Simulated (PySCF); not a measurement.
Compound: C4H8S.
Numbering: `[CH3:1][S:2][CH:3]1[CH2:4][CH2:5]1` (hydrogens: H6, H7, H8 on C1; H9 on C3; H10, H11 on C4; H12, H13 on C5)

The same species was optimised twice, with GFN2-xTB and with PBE0-D3(BJ)/def2-SVP (PySCF), and the same property calculations (PySCF, gas phase) were run on both structures.

```csv
coordinate,GFN2-xTB,PBE0-D3(BJ)/def2-SVP,change
S2–C3 (Å),1.796,1.781,-0.015
C1–H8 (Å),1.085,1.099,+0.014
C4–H11 (Å),1.079,1.093,+0.014
C1–H6 (Å),1.086,1.100,+0.014
C3–H9 (Å),1.082,1.096,+0.014
C1–H7 (Å),1.086,1.100,+0.014
C5–H13 (Å),1.080,1.093,+0.013
C5–H12 (Å),1.080,1.094,+0.014
C4–H10 (Å),1.080,1.093,+0.013
C1–S2 (Å),1.818,1.806,-0.012
C3–C5 (Å),1.498,1.503,+0.005
C3–C4 (Å),1.495,1.500,+0.005
C4–C5 (Å),1.497,1.497,0.000
S2–C3–H9 (°),112.2,114.7,+2.5
S2–C1–H7 (°),109.4,111.5,+2.1
C4–C3–H9 (°),118.9,116.9,-2.0
C5–C3–H9 (°),119.1,117.2,-1.9
S2–C1–H6 (°),109.4,111.2,+1.8
C1–S2–C3 (°),98.3,100.0,+1.7
H7–C1–H8 (°),110.1,108.6,-1.5
H6–C1–H8 (°),110.3,108.9,-1.4
C1–S2–C3–C4 (°),148,145,-3
```

Rotational constants: A = 8802, B = 2661, C = 2271 MHz (GFN2-xTB) against A = 8822, B = 2663, C = 2270 MHz (PBE0-D3(BJ)/def2-SVP). Point groups within 0.08 Å: C1 and C1. Atoms that the bonding makes alike are paired by their places after alignment.

On the GFN2-xTB structure: lowest singlet, TDDFT (eV) 5.43 [CAM-B3LYP/def2-SVPD]; isotropic polarisability (au) 67.6 [CAM-B3LYP/def2-SVPD]; HOMO (eV) -7.64 [CAM-B3LYP/def2-SVPD]; LUMO (eV) 1.27 [CAM-B3LYP/def2-SVPD]; dipole (D) 1.71 [CAM-B3LYP/def2-SVPD]; HOMO (eV) -6.29 [PBE0/pcSseg-1]; LUMO (eV) 1.05 [PBE0/pcSseg-1]; dipole (D) 1.68 [PBE0/pcSseg-1]; GIAO shielding of C1 (ppm) 165.4 [PBE0/pcSseg-1]; GIAO shielding of S2 (ppm) 501.6 [PBE0/pcSseg-1]; GIAO shielding of C3 (ppm) 164.7 [PBE0/pcSseg-1]; GIAO shielding of C4/C5 (mean) (ppm) 177.6 [PBE0/pcSseg-1].

Problem. What do these properties become on the PBE0-D3(BJ)/def2-SVP structure?

Solution. 
```tsv
property	level	on GFN2-xTB	on PBE0-D3(BJ)/def2-SVP	change
lowest singlet, TDDFT (eV)	CAM-B3LYP/def2-SVPD	5.43	5.53	+0.10
isotropic polarisability (au)	CAM-B3LYP/def2-SVPD	67.6	68.3	+0.7
HOMO (eV)	CAM-B3LYP/def2-SVPD	-7.64	-7.66	-0.02
LUMO (eV)	CAM-B3LYP/def2-SVPD	1.27	1.27	0.00
dipole (D)	CAM-B3LYP/def2-SVPD	1.71	1.65	-0.06
energy, GFN2-xTB geometry as zero (kcal/mol)	CAM-B3LYP/def2-SVPD	0.0	-0.7	-0.7
HOMO (eV)	PBE0/pcSseg-1	-6.29	-6.32	-0.03
LUMO (eV)	PBE0/pcSseg-1	1.05	1.09	+0.04
dipole (D)	PBE0/pcSseg-1	1.68	1.62	-0.06
energy, GFN2-xTB geometry as zero (kcal/mol)	PBE0/pcSseg-1	0.0	-0.5	-0.5
GIAO shielding of C1 (ppm)	PBE0/pcSseg-1	165.4	164.2	-1.2
GIAO shielding of S2 (ppm)	PBE0/pcSseg-1	501.6	510.5	+8.9
GIAO shielding of C3 (ppm)	PBE0/pcSseg-1	164.7	165.9	+1.2
GIAO shielding of C4/C5 (mean) (ppm)	PBE0/pcSseg-1	177.6	175.0	-2.6
```

The heavy atoms differ by 0.030 Å rms after alignment (one structure mirrored). Among all bonds C1–H6, C1–H7, C1–H8, S2–C3, C3–H9, C4–H11 and C5–H12 change most and about equally (-0.015 to +0.014 Å). Changes are differences of the printed values. Neither structure is proved a minimum here.

Shape of the structure used: `[CH3:1][S:2][CH:3]1[CH2:4][CH2:5]1`: C1–S2–C3–C4 145°.

Wall time of the runs with 13 atoms in the input: PBE0/pcSseg-1 NMR shielding (2 runs), 11 s each; PBE0-D3(BJ)/def2-SVP geometry optimisation, 24 s; TDDFT CAM-B3LYP/def2-SVPD (2 runs), 19 to 44 s each. They ran on one thread of Arm Neoverse V1 (where recorded). The times give a sense of scale, and aren't a controlled comparison. Some hosts were shared with other jobs, which can slow a run.
